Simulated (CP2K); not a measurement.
# SiCl2 (SMILES Cl[Si]Cl) at PM6, part 2 of 2

CP2K 2026.2.

### Step 3. The triplet at the same level

Contents of molecule.inp:

```
&FORCE_EVAL
 METHOD Quickstep
 &DFT
  MULTIPLICITY 3
  UKS T
  &QS
   METHOD PM6
   EPS_DEFAULT 1.0E-10
   &SE
    &COULOMB
     CUTOFF [angstrom] 50
     RC_RANGE [angstrom] 0
    &END
    &EXCHANGE
     CUTOFF [angstrom] 50
     RC_RANGE [angstrom] 0
    &END
   &END
  &END
  &POISSON
   PERIODIC NONE
   POISSON_SOLVER ANALYTIC
  &END
  &SCF
   SCF_GUESS ATOMIC
   EPS_SCF 1.0E-07
   MAX_SCF 40
   &OT
    MINIMIZER CG
    PRECONDITIONER FULL_SINGLE_INVERSE
   &END
   &OUTER_SCF
    EPS_SCF 1.0E-07
    MAX_SCF 10
   &END
  &END
  &PRINT
   &MOMENTS
    PERIODIC F
    REFERENCE COM
    MAX_MOMENT 1
   &END
   &MO_CUBES
    NLUMO 3
    NHOMO -1
    WRITE_CUBE F
   &END
   &HIRSHFELD OFF
   &END
  &END
 &END
 &SUBSYS
  &CELL
   ABC 11.2 13.2 10.8
   PERIODIC NONE
  &END
  &COORD
   Cl     0.293800     1.603800     0.338000
   Si    -0.770100    -0.010400    -0.422000
   Cl     0.476300    -1.593400     0.084000
  &END
  &TOPOLOGY
   &CENTER_COORDINATES
   &END
  &END
 &END
&END
&GLOBAL
 PROJECT molecule
 RUN_TYPE ENERGY
 PRINT_LEVEL MEDIUM
&END
```

Started as:

```sh
$ OMP_NUM_THREADS=1 cp2k.psmp molecule.inp > molecule.out
```

Output:

```text
CP2K| version string:                                       CP2K version 2026.2
 CP2K| Input file name                                              molecule.inp

 GLOBAL| Basis set file name                                           BASIS_SET
 GLOBAL| Potential file name                                           POTENTIAL
 GLOBAL| Coordinate file name                                      __STD_INPUT__
 GLOBAL| Method name                                                        CP2K
 GLOBAL| Project name                                                   molecule
 GLOBAL| Run type                                                         ENERGY
 GLOBAL| FFT library                                                       FFTW3
 GLOBAL| Diagonalization library                                       ScaLAPACK
 GLOBAL| Global print level                                               MEDIUM
 GLOBAL| Total number of message passing processes                             1
 GLOBAL| Number of threads for this process                                    1
 GLOBAL| CPU model name                                                  UNKNOWN

 CELL| Volume [angstrom^3]:                                          1596.672000
 CELL| Vector a [angstrom]:      11.200     0.000     0.000   |a| =    11.200000
 CELL| Vector b [angstrom]:       0.000    13.200     0.000   |b| =    13.200000
 CELL| Vector c [angstrom]:       0.000     0.000    10.800   |c| =    10.800000
 CELL| Angle (b,c), alpha [degree]:                                    90.000000
 CELL| Angle (a,c), beta  [degree]:                                    90.000000
 CELL| Angle (a,b), gamma [degree]:                                    90.000000
 CELL| Numerically orthorhombic:                                             YES
 CELL| Periodicity                                                          NONE

 GENERATE|  Preliminary Number of Bonds generated:                             0
 GENERATE|  Achieved consistency in connectivity generation.

                                   2008 - 2015

 SEMIEMPIRICAL|                             Coulomb Integral cutoff/taper values
 SEMIEMPIRICAL| Cutoff [a.u.]                                             94.486
 SEMIEMPIRICAL| Taper  [a.u.]                                             94.486
 SEMIEMPIRICAL| Range  [a.u.]                                              0.000

 SEMIEMPIRICAL|                            Exchange Integral cutoff/taper values
 SEMIEMPIRICAL| Cutoff [a.u.]                                             94.486
 SEMIEMPIRICAL| Taper  [a.u.]                                             94.486
 SEMIEMPIRICAL| Range  [a.u.]                                              0.000

 ATOMIC KIND INFORMATION

  1. Atomic kind: Cl                                    Number of atoms:       2

     Orbital Basis Set                                           Chlorine_STO-6G

       Number of orbital shell sets:                                           3
       Number of orbital shells:                                               3
       Number of primitive Cartesian functions:                               18
       Number of Cartesian basis functions:                                   10
       Number of spherical basis functions:                                    9
       Norm type:                                                              2

     AE Potential information for                                       Chlorine
       Gaussian exponent of the core charge distribution:               2.040608
       Electronic configuration (s p d ...):                       2   5   0   0

  2. Atomic kind: Si                                    Number of atoms:       1

     Orbital Basis Set                                            Silicon_STO-6G

       Number of orbital shell sets:                                           3
       Number of orbital shells:                                               3
       Number of primitive Cartesian functions:                               18
       Number of Cartesian basis functions:                                   10
       Number of spherical basis functions:                                    9
       Norm type:                                                              2

     AE Potential information for                                        Silicon
       Gaussian exponent of the core charge distribution:               1.623245
       Electronic configuration (s p d ...):                       2   2   0   0

 MOLECULE KIND INFORMATION

 All atoms are their own molecule, skipping detailed information

 TOTAL NUMBERS AND MAXIMUM NUMBERS

  Total number of            - Atomic kinds:                                   2
                             - Atoms:                                          3
                             - Shell sets:                                     9
                             - Shells:                                         9
                             - Primitive Cartesian functions:                 54
                             - Cartesian basis functions:                     30
                             - Spherical basis functions:                     27

  Maximum angular momentum of the orbital basis functions:                     2

 MODULE QUICKSTEP: ATOMIC COORDINATES IN ANGSTROM

   Atom Kind Element         X             Y             Z       Z(eff)     Mass
      1    1 Cl   17      6.040700      8.198600      5.780000   7.0000  35.4530
      2    2 Si   14      4.976800      6.584400      5.020000   4.0000  28.0855
      3    1 Cl   17      6.223200      5.001400      5.526000   7.0000  35.4530

 SCF PARAMETERS         Density guess:                                    ATOMIC
                        --------------------------------------------------------
                        max_scf:                                              40
                        max_scf_history:                                       0
                        max_diis:                                              4
                        --------------------------------------------------------
                        eps_scf:                                        1.00E-07
                        eps_scf_history:                                0.00E+00
                        eps_diis:                                       0.00E+00
                        eps_eigval:                                     1.00E-05
                        --------------------------------------------------------
                        level_shift [a.u.]:                             0.000000
                        --------------------------------------------------------
                        Outer loop SCF in use
                        No variables optimised in outer loop
                        eps_scf                                         1.00E-07
                        max_scf                                               10
                        No outer loop optimization
                        step_size                                       5.00E-01

 PW_GRID| Information for grid number                                          1
 PW_GRID| Cutoff [a.u.]                                                      1.0
 PW_GRID| spherical cutoff:                                                   NO
 PW_GRID|   Bounds   1             -4       4                Points:           9
 PW_GRID|   Bounds   2             -6       5                Points:          12
 PW_GRID|   Bounds   3             -4       4                Points:           9
 PW_GRID| Volume element (a.u.^3)   11.09         Volume (a.u.^3)     10774.8769
 PW_GRID| Grid span                                                    FULLSPACE

 POISSON| Solver                                                        ANALYTIC
 POISSON| Periodicity                                                       NONE

 Extrapolation method: initial_guess

 Spin 1

 Number of electrons:                                                         10
 Number of occupied orbitals:                                                 10
 Number of molecular orbitals:                                                10

 Spin 2

 Number of electrons:                                                          8
 Number of occupied orbitals:                                                  8
 Number of molecular orbitals:                                                 8

 Number of orbital functions:                                                 27
 Number of independent orbital functions:                                     27

 SCF WAVEFUNCTION OPTIMIZATION

  ----------------------------------- OT ---------------------------------------
  Minimizer      : CG                  : conjugate gradient
  Preconditioner : FULL_SINGLE_INVERSE : inversion of
                                         H + eS - 2*(Sc)(c^T*H*c+const)(Sc)^T
  Precond_solver : DEFAULT
  Line search    : 2PNT                : 2 energies, one gradient
  stepsize       :    0.08000000                  energy_gap     :    0.08000000
  eps_taylor     :   0.10000E-15                  max_taylor     :             4
  ----------------------------------- OT ---------------------------------------

  Step     Update method      Time    Convergence         Total energy    Change
  ------------------------------------------------------------------------------
     1 OT CG       0.80E-01    0.0     0.11230427       -19.9623616210 -2.00E+01
     - OT LS       0.13E+00    0.0                      -20.3045390058
     2 OT CG       0.13E+00    0.0     0.08927233       -20.3317876077 -3.69E-01
     - OT LS       0.21E+00    0.0                      -20.6181865329
     3 OT CG       0.21E+00    0.0     0.08925117       -20.6381859876 -3.06E-01
     - OT LS       0.16E+00    0.0                      -20.8866756242
[... 71 lines of this table left out ...]
     - OT LS       0.43E+00    0.0                      -21.3294036917
    40 OT CG       0.43E+00    0.0     0.00028146       -21.3294046046 -1.30E-05

  Leaving inner SCF loop after reaching    40 steps.

  Core-core repulsion energy [eV]:                            489.53529946004443
  Core Hamiltonian energy [eV]:                              -911.80267561994015
  Two-electron integral energy [eV]:                         -316.27047993343126
  Electronic energy [eV]:                                   -1069.93791558665566

  Total energy [eV]:                                         -580.40261612661141

  Atomic reference energy [eV]:                               581.46150495070572
  Heat of formation [kcal/mol]:                                24.41855831136800

  outer SCF iter =    1 RMS gradient =   0.28E-03 energy =        -21.3294046046

  ----------------------------------- OT ---------------------------------------
  Minimizer      : CG                  : conjugate gradient
  Preconditioner : FULL_SINGLE_INVERSE : inversion of
                                         H + eS - 2*(Sc)(c^T*H*c+const)(Sc)^T
  Precond_solver : DEFAULT
  Line search    : 2PNT                : 2 energies, one gradient
  stepsize       :    0.08000000                  energy_gap     :    0.08000000
  eps_taylor     :   0.10000E-15                  max_taylor     :             4
  ----------------------------------- OT ---------------------------------------

  Step     Update method      Time    Convergence         Total energy    Change
  ------------------------------------------------------------------------------
     1 OT CG       0.80E-01    0.0     0.00034814       -21.3294081943 -3.59E-06
     - OT LS       0.29E+00    0.0                      -21.3294122474
     2 OT CG       0.29E+00    0.0     0.00020456       -21.3294166151 -8.42E-06
     - OT LS       0.58E+00    0.0                      -21.3294209986
     3 OT CG       0.58E+00    0.0     0.00012188       -21.3294225214 -5.91E-06
     - OT LS       0.58E+00    0.0                      -21.3294246025
[... 71 lines of this table left out ...]
     - OT LS       0.87E+00    0.0                      -21.3295413716
    40 OT CG       0.87E+00    0.0     0.00000024       -21.3295413716 -7.60E-12

  Leaving inner SCF loop after reaching    40 steps.

  Core-core repulsion energy [eV]:                            489.53529946004443
  Core Hamiltonian energy [eV]:                              -911.78750335334416
  Two-electron integral energy [eV]:                         -316.30826770899148
  Electronic energy [eV]:                                   -1069.94163720783990

  Total energy [eV]:                                         -580.40633774779553

  Atomic reference energy [eV]:                               581.46150495070572
  Heat of formation [kcal/mol]:                                24.33273568123902

  outer SCF iter =    2 RMS gradient =   0.24E-06 energy =        -21.3295413716

  ----------------------------------- OT ---------------------------------------
  Minimizer      : CG                  : conjugate gradient
  Preconditioner : FULL_SINGLE_INVERSE : inversion of
                                         H + eS - 2*(Sc)(c^T*H*c+const)(Sc)^T
  Precond_solver : DEFAULT
  Line search    : 2PNT                : 2 energies, one gradient
  stepsize       :    0.08000000                  energy_gap     :    0.08000000
  eps_taylor     :   0.10000E-15                  max_taylor     :             4
  ----------------------------------- OT ---------------------------------------

  Step     Update method      Time    Convergence         Total energy    Change
  ------------------------------------------------------------------------------
     1 OT CG       0.80E-01    0.0     0.00000025       -21.3295413716 -1.26E-11
     - OT LS       0.32E+00    0.0                      -21.3295413716
     2 OT CG       0.32E+00    0.0     0.00000015       -21.3295413717 -6.51E-12
     - OT LS       0.97E+00    0.0                      -21.3295413717
     3 OT CG       0.97E+00    0.0     0.00000020       -21.3295413717 -5.18E-12
     - OT LS       0.47E+00    0.0                      -21.3295413717
[... 31 lines of this table left out ...]
     - OT LS       0.45E+00    0.0                      -21.3295413719
    20 OT CG       0.45E+00    0.0     0.00000006       -21.3295413719 -1.73E-12

  *** SCF run converged in    20 steps ***

  Core-core repulsion energy [eV]:                            489.53529946004443
  Core Hamiltonian energy [eV]:                              -911.78749029947085
  Two-electron integral energy [eV]:                         -316.30829383116367
  Electronic energy [eV]:                                   -1069.94163721505265

  Total energy [eV]:                                         -580.40633775500828

  Atomic reference energy [eV]:                               581.46150495070572
  Heat of formation [kcal/mol]:                                24.33273551490859

  outer SCF iter =    3 RMS gradient =   0.55E-07 energy =        -21.3295413719
  outer SCF loop converged in   3 iterations or  197 steps

 POPULATION ANALYSIS

 # Atom  Element  Kind  Atomic population (alpha,beta)   Net charge  Spin moment
      1     Cl       1           3.680642     3.463069    -0.143711     0.217573
      3     Cl       1           3.680664     3.463102    -0.143766     0.217562
      2     Si       2           2.638694     1.073829     0.287476     1.564865
 # Total charge and spin        10.000000     8.000000    -0.000000

 SE_DIPOLE| Dipole type                                             non-periodic
 SE_DIPOLE| Moment [a.u.]           0.60711591       0.00807053       0.33267365
 SE_DIPOLE| Moment [Debye]          1.54313458       0.02051323       0.84557200
 SE_DIPOLE| Derivative [a.u.]       0.00000000       0.00000000       0.00000000

 *** WARNING in qs_scf_post_se.F:140 :: Printing of MO cube files not ***
 *** implemented for Semi-Empirical method.                           ***

 ENERGY| Total FORCE_EVAL ( QS ) energy [hartree]            -21.329541371897758

 MEMORY| Estimated peak process memory [MiB]                                 139

 -------------------------------------------------------------------------------
 ----                             MULTIGRID INFO                            ----
 -------------------------------------------------------------------------------
 total grid count     :          1332              cutoff [a.u.]            1.00

 -------------------------------------------------------------------------------
 -                                                                             -
 -                                T I M I N G                                  -
 -                                                                             -
 -------------------------------------------------------------------------------
 SUBROUTINE                       CALLS  ASD         SELF TIME        TOTAL TIME
                                MAXIMUM       AVERAGE  MAXIMUM  AVERAGE  MAXIMUM
 CP2K                                 1  1.0    0.003    0.003    1.774    1.774
 qs_energies                          1  2.0    0.000    0.000    1.767    1.767
 scf_env_do_scf                       1  3.0    0.000    0.000    1.763    1.763
 scf_env_do_scf_inner_loop          197  4.0    0.013    0.013    1.736    1.736
 qs_scf_new_mos                     197  5.0    0.001    0.001    1.539    1.539
 qs_scf_loop_do_ot                  197  6.0    0.001    0.001    1.537    1.537
 ot_scf_mini                        197  7.0    0.002    0.002    1.425    1.425
 dbcsr_multiply_generic            4964  9.9    0.084    0.084    1.328    1.328
 ot_mini                            197  8.0    0.001    0.001    0.744    0.744
 qs_ot_get_derivative               200  9.0    0.001    0.001    0.662    0.662
 make_m2s                          9928 10.9    0.039    0.039    0.543    0.543
 qs_ot_get_p                        400  8.0    0.001    0.001    0.463    0.463
 multiply_cannon                   4964 10.9    0.233    0.233    0.374    0.374
 qs_ot_get_derivative_diag          109 10.0    0.001    0.001    0.303    0.303
 make_images                       9928 11.9    0.106    0.106    0.288    0.288
 -------------------------------------------------------------------------------

 -------------------------------------------------------------------------------
```

It took 2 s on 1 thread of Arm Neoverse V1, shared host.

### Step 4. Outcome

What follows sums up all 2 parts.

Level: PM6.

| quantity | value |
| --- | --- |
| singlet: total energy | -21.40935 Eh |
| singlet: dipole moment | 2.13 D |
| singlet: HOMO energy | -8.77 eV |
| singlet: heat of formation | -25.7 kcal/mol |
| triplet: total energy | -21.32954 Eh |
| triplet: dipole moment | 1.76 D |
| triplet: heat of formation | 24.3 kcal/mol |
| vertical energy of the triplet above the singlet | 2.172 eV |

At this shape the triplet lies 2.17 eV (210 kJ/mol) above the singlet.
